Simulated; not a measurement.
A run for the program: U-CCSD(T)/cc-pVDZ on H2O (SMILES O), a point of a bond scan (R = 1.300 Å).

Input:
```yaml
crystal:
  periodic: [false, false, false]
  atoms:
    - {symbol: O, position_ang: [-0.00055017, 0.11688585, 0.00000000]}
    - {symbol: H, position_ang: [-1.02959612, -0.67695474, 0.00000000]}
    - {symbol: H, position_ang: [0.76720777, -0.46394262, 0.00000000]}
basis:
  gaussian:
    orbitals: cc-pVDZ
correlation: {method: ccsd_t, electrons: outside_noble_gas}
scf: {omitted_lower_state_checks: [cluster_reference]}
magnetization: {spin_polarized: true, initial_magnetization: 0}
```

Program output:

```
Functional definition: HF
[...]
these checks for a lower state are left out or cut short: cluster_reference
integrals: 0.00 GiB planned
220 factors; integrals over basis functions are off by at most 1.4e-3 eV
mean field: 0.04 GiB planned
mean field evaluation 1: about -2064.7753 eV, gradient 2.2e1 eV
mean field evaluation 2: about -2064.7756 eV, gradient 2.2e1 eV
mean field evaluation 4: about -2066.8931 eV, gradient 1.4e0 eV
mean field evaluation 8: about -2066.9149 eV, gradient 7.6e-5 eV
mean field evaluation 16: about -2066.9138 eV, gradient 1.2e-1 eV
mean field -2066.91491164 eV, -75.9577219976 hartree, gradient 2.7e-6 eV, S^2 0.000000; 2 other end points of the search recorded, 0 dependent functions left out
1 core orbitals not correlated
reference -2066.91491164 eV, -75.9577219976 hartree; 4, 4 occupied and 19, 19 virtual orbitals, 220 factors
second order -5.81611233 eV of doubles, -0.00000000 eV of singles
coupled cluster: 0.05 GiB planned
cycle   1  -5.90864040 eV  change   -9.3e-2 eV  update   4.8e-2
cycle   2  -6.08064594 eV  change   -1.7e-1 eV  update   1.8e-2
cycle   3  -6.11617559 eV  change   -3.6e-2 eV  update   7.2e-3
cycle   4  -6.11599309 eV  change    1.8e-4 eV  update   1.8e-3
cycle   5  -6.11592033 eV  change    7.3e-5 eV  update   8.3e-4
cycle   6  -6.11582044 eV  change    1.0e-4 eV  update   3.2e-4
cycle   7  -6.11584826 eV  change   -2.8e-5 eV  update   7.4e-5
cycle   8  -6.11583712 eV  change    1.1e-5 eV  update   1.7e-5
cycle   9  -6.11583534 eV  change    1.8e-6 eV  update   4.5e-6
perturbative correction -0.11543971 eV, -0.0042423309 hartree
Total energy: -2073.14618668 eV, -76.1867171317 hartree
Checks for a lower state left out: cluster_reference
```

Self-consistency was reached.

Cost: around 0.4 core-seconds (rough).
